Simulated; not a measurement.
## A barrier at the coupled-cluster level

Start structure (CH6SSi, closed shell), relaxed at PBE0-D4/def2-TZVP:

```xyz
9
angstrom
Si -0.3153 -0.5191 0.1164
S 1.6798 -1.2358 0.4358
H -0.9723 -1.2987 -0.9668
H -1.1243 -0.6862 1.3535
C -0.1636 1.2788 -0.3483
H 1.3043 -2.4887 0.7428
H 0.3165 1.8470 0.4512
H -1.1531 1.7070 -0.5259
H 0.4280 1.3956 -1.2588
```

The step: CH₆SSi ([CH3][SiH2][SH]) → CH₄Si ([CH3][SiH]) + H₂S (still joined by a long Si–S bond); bonds formed: S2–H3; bonds broken: Si1–H3; bonds weakened to dative contacts: Si1–S2. Computed with an electronic-structure code (basis: def2-TZVPP and def2-QZVPP); correlated methods freeze the cores. Extrapolation: Hartree–Fock as exp(−7.88 √X), correlation as X^−2.97. Energies below are by CCSD(T) at an estimated basis limit (MP2 extrapolated from triple and quadruple zeta, plus CCSD(T) − MP2 in triple zeta).

Question: What are the electronic barrier and the energy of the step, from the start structure to the end structure? (An estimate is asked for; the value comes from the calculation.)

Answer: By the calculation: Barrier 68.65 kcal/mol; step energy 58.21 kcal/mol (uphill); reverse barrier, their difference, 10.45 kcal/mol. Barrier and step energy count from the start structure, the reverse barrier from the end structure.

The saddle point: One imaginary mode of 377i cm⁻¹.
```tsv
pair	start (Å)	saddle (Å)	end (Å)
S2–H3	3.00	1.50	1.35
Si1–S2	2.14	2.58	2.45
Si1–H3	1.49	1.78	3.05
```

Zero-point energy (harmonic, PBE0-D4): ZPE is 39.60 kcal/mol at the start and 37.01 kcal/mol at the saddle, so the barrier goes from 68.65 to 66.05 kcal/mol.

First-order rate constant out of the start structure at 698 K by transition-state theory, with harmonic vibrational free energies alone and no tunnelling: ΔA‡ = 65.74 kcal/mol, so k = (kB T/h) exp(−ΔA‡/kB T) ≈ 10^-7 s⁻¹ (an order of magnitude at best: rotation, the number of equivalent paths and anharmonicity are left out).

No T1 diagnostic of these runs exceeds 0.016. The restricted Hartree–Fock reference is unstable towards an unrestricted one at one or more of these structures.

Losses and insertions of silylenes and their heavier kin drive the gas-phase chemistry of silicon and germanium vapour deposition.

Labels in which every atom is bracketed show which atoms are joined, not bond orders.

For scale, one of the runs: CCSD(T)/def2-TZVPP, 199 basis functions, launched by `dft run in.yaml --threads 2 --pin off --events-out ev --progress --plain --max-ram 4352MiB`. Hardware: 2 CPU threads, shared host. Wall time 48 s; peak host memory 2.2 GiB.
